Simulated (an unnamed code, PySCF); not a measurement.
Complex: H2O (SMILES O) (first 3 atoms) with CH5N (SMILES CN); geometry from B3LYP-D3(BJ)/def2-TZVP, rigid monomers moved along the line of their centres of mass till H2···N5 is 1.73 Å.
(charge 0, multiplicity 1):
```xyz
10

O      0.036     0.487     0.461
H     -0.301     0.527     1.380
H     -0.521    -0.152     0.008
C      0.358    -0.363     3.633
N     -0.577     0.624     3.081
H      1.342    -0.203     3.192
H      0.031    -1.363     3.346
H      0.455    -0.333     4.724
H     -0.297     1.565     3.332
H     -1.511     0.485     3.447
```

Quantity: the interaction energy.

Monomers are frozen at their geometry in the pair; levels with a basis set take the counterpoise correction.

Frozen-core correlation. CBS: X⁻³ extrapolation of the correlation energy, Hartree–Fock from the larger set.

The values were computed with the unnamed code (Gaussian basis) for Hartree–Fock, density functionals and correlated methods; PySCF for the dispersion terms. Each number belongs to the level named beside it.

Costs are ratios of core time to PBE/def2-TZVPPD (roughly 5 s), for whole runs (searches for the state included, and forces where a run took them) on one shared machine, so rough; each difference counts from -6.20 kcal/mol (MP2/CBS(aug-cc-pVDZ, aug-cc-pVTZ) + ΔCCSD(T)/aug-cc-pVDZ, a level with limits of its own).

```tsv
level	basis functions	cost
PBE/def2-TZVPPD	233	×1
PBE-D3(BJ)/def2-TZVPPD	233	×1
MP2/aug-cc-pVTZ	299	×1
PBE0/def2-TZVPPD	233	×1
PBE0-D3(BJ)/def2-TZVPPD	233	×1
B3LYP/def2-TZVPPD	233	×2
B3LYP-D3(BJ)/def2-TZVPPD	233	×2
r2SCAN/def2-TZVPPD	233	×2
r2SCAN-D3(BJ)/def2-TZVPPD	233	×2
wB97X-V/def2-TZVPPD	233	×4
wB97M-V/def2-TZVPPD	233	×4
CCSD(T)/aug-cc-pVDZ	132	×5
```

Question: Which is the cheapest listed level whose difference stays within 0.25 kcal/mol?

Answer: MP2/aug-cc-pVTZ (-0.09 kcal/mol, cost ×1).

Each difference (kcal/mol): PBE/def2-TZVPPD -0.47; PBE-D3(BJ)/def2-TZVPPD -1.42; MP2/aug-cc-pVTZ -0.09; PBE0/def2-TZVPPD -0.41; PBE0-D3(BJ)/def2-TZVPPD -1.24; B3LYP/def2-TZVPPD 0.73; B3LYP-D3(BJ)/def2-TZVPPD -0.75; r2SCAN/def2-TZVPPD -0.84; r2SCAN-D3(BJ)/def2-TZVPPD -1.16; wB97X-V/def2-TZVPPD -0.28; wB97M-V/def2-TZVPPD -0.11; CCSD(T)/aug-cc-pVDZ 1.16.

The unnamed code is a quantum-chemistry and plane-wave program.
